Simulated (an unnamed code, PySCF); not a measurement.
Gas-phase reaction (SMILES): C1CSC1 + 3 C (CH4) + S (H2S) → 2 CC (C2H6) + 2 CS (CH4S) [methanethiol]; bond separation energy.

Structures are relaxed separately at B3LYP-D3(BJ)/def2-TZVP in the unnamed code, one conformer each, not searched for the lowest. Valence correlation only, unless marked. No spin-orbit coupling. No relativistic terms. CBS(X,Y): correlation extrapolated as X^-3; Hartree-Fock from the larger set. The bracket is a focal-point correction in the basis named. Thermal terms are rigid-rotor harmonic-oscillator values from B3LYP-D3(BJ) frequencies (PySCF) at 298.15 K and 1 atm. 1 Eh = 627.5095 kcal/mol.

```csv
species,"E, RI-MP2/CBS(cc-pV(T+d)Z,cc-pV(Q+d)Z)+[CCSD(T)-MP2]/cc-pV(T+d)Z (unnamed code) (Eh)","E, PBE0-D4/def2-TZVPD (unnamed code + dftd4) (Eh)",H - E (Eh),G - E (Eh)
C1CSC1,-515.51397,-515.87500,0.08935,0.05692
C (CH4),-40.46125,-40.47492,0.04840,0.02728
CC (C2H6),-79.71807,-79.75255,0.07887,0.05302
CS (CH4S),-438.22452,-438.53899,0.05042,0.02163
S (H2S),-398.96967,-399.26302,0.01881,-0.00454
```

Task: Work out ΔE and ΔH, ΔG, ΔS and the equilibrium constant at 298.15 K at the first level, then ΔH at the second.

Result: 
1. ΔE = [2×(-79.71807) + 2×(-438.22452)] - [(-515.51397) + 3×(-40.46125) + (-398.96967)] = -0.01779 Eh = -11.2 kcal/mol at RI-MP2/CBS(cc-pV(T+d)Z,cc-pV(Q+d)Z)+[CCSD(T)-MP2]/cc-pV(T+d)Z.
2. The terms H - E add up to 0.00522 Eh, so ΔH = (-0.01779 + (0.00522))×627.5095 = -7.9 kcal/mol.
3. The terms G - E add up to 0.01508 Eh, so ΔG = -1.7 kcal/mol, and ΔS = (0.00522 - (0.01508))×627509.5/298.15 = -20.8 cal/(mol K).
4. log10 K = -ΔG/(RT ln 10) = 1.2, with RT ln 10 = 1.3642 kcal/mol.
5. With ΔH and ΔS taken as constant, ΔG changes sign near ΔH/ΔS = 380 K, a rough figure that leaves out heat capacities.
6. At PBE0-D4/def2-TZVPD the same steps give ΔE = -12.7 and ΔH = -9.5 kcal/mol, a shift of -1.6 from the first level.
7. Tabulated enthalpies of formation (C1CSC1 14.5 kcal/mol, CRC Handbook; C (CH4) -17.8 kcal/mol, ATcT 1.112; CC (C2H6) -20.0 kcal/mol, ATcT 1.112; CS (CH4S) -5.5 kcal/mol, G2/97 table; S (H2S) -4.9 kcal/mol, G2/97 table) give ΔH = -7.2, so the errors are -0.7 and -2.3 kcal/mol; the tables hold anharmonic motion, scalar relativity, and any other conformers, which both levels lack, and core correlation, which the frozen-core level lacks. G2/97 and CRC values are older and not checked against later work.
